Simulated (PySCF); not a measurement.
## Deuteron quadrupole couplings in `C#CP(C)CC`

Compound: C₅H₉P.
Cartesian coordinates in Å at the GFN2-xTB level; atoms count from 1:
```
atom  x, y, z in Å
C1    -1.2796    1.9779    1.3548
C2    -0.9215    0.8770    1.0303
P3    -0.3735   -0.7761    0.7123
C4    -1.7539   -1.2527   -0.4365
C5     0.9031   -0.3429   -0.5848
C6     2.1395    0.2771    0.0509
H7    -1.6005    2.9491    1.5980
H8    -1.5297   -2.2211   -0.8818
H9    -1.8927   -0.5125   -1.2232
H10   -2.6740   -1.3411    0.1385
H11    0.4645    0.3431   -1.3155
H12    1.1705   -1.2696   -1.1020
H13    2.8739    0.5373   -0.7094
H14    1.8701    1.1805    0.5955
H15    2.5993   -0.4180    0.7509
```

Level: PBE0/pcSseg-1 (PySCF, non-relativistic); Q(2H) = 0.00286 b; rigid geometry, the same for H and D, with no vibrational averaging.

Task: Rank these positions by the coupling χzz of a deuteron there, largest first.
A. H7 (alkyne hydrogen)
B. H9 (methyl hydrogen)
C. H11 (methylene hydrogen)

Result: A (263 kHz), B (210 kHz), C (202 kHz).

Task: Tabulate Vzz, the asymmetry η and χzz = 234.96 MHz × Q × Vzz for every hydrogen position.

Result: 
| atom | bonded to | bond length (Å) | Vzz (au) | η | χzz (kHz) |
| --- | --- | --- | --- | --- | --- |
| H7 | C1 | 1.051 | 0.3910 | 0.01 | 263 |
| H8 | C4 | 1.089 | 0.3146 | 0.02 | 211 |
| H9 | C4 | 1.089 | 0.3128 | 0.01 | 210 |
| H10 | C4 | 1.089 | 0.3149 | 0.02 | 212 |
| H11 | C5 | 1.094 | 0.3010 | 0.02 | 202 |
| H12 | C5 | 1.094 | 0.3025 | 0.02 | 203 |
| H13 | C6 | 1.089 | 0.3146 | 0.02 | 211 |
| H14 | C6 | 1.089 | 0.3087 | 0.03 | 207 |
| H15 | C6 | 1.088 | 0.3122 | 0.03 | 210 |

Task: Give the 2H NMR doublet splittings at H12 for a magnetic field along the z, y and x axes of the gradient: 3χ/2, 3χ(1 + η)/4, 3χ(1 − η)/4.

Result: With |χ| = 203.3 kHz and η = 0.021: 305, 156 and 149 kHz, to first order and without motion.

The structure is a single GFN2-xTB conformer in the gas phase; no vibrational or solvent corrections. GFN2-xTB bond lengths can be off by several hundredths of an ångström, more for odd bonds, and the gradients follow them. These gradients aren't converged with respect to the basis.

The PBE0/pcSseg-1 NMR shielding run behind this (15 atoms in its input) took 35 s (wall time) on one thread of Arm Neoverse N1, with a peak memory of 0.72 GiB. The host was shared with other jobs, which can slow a run.
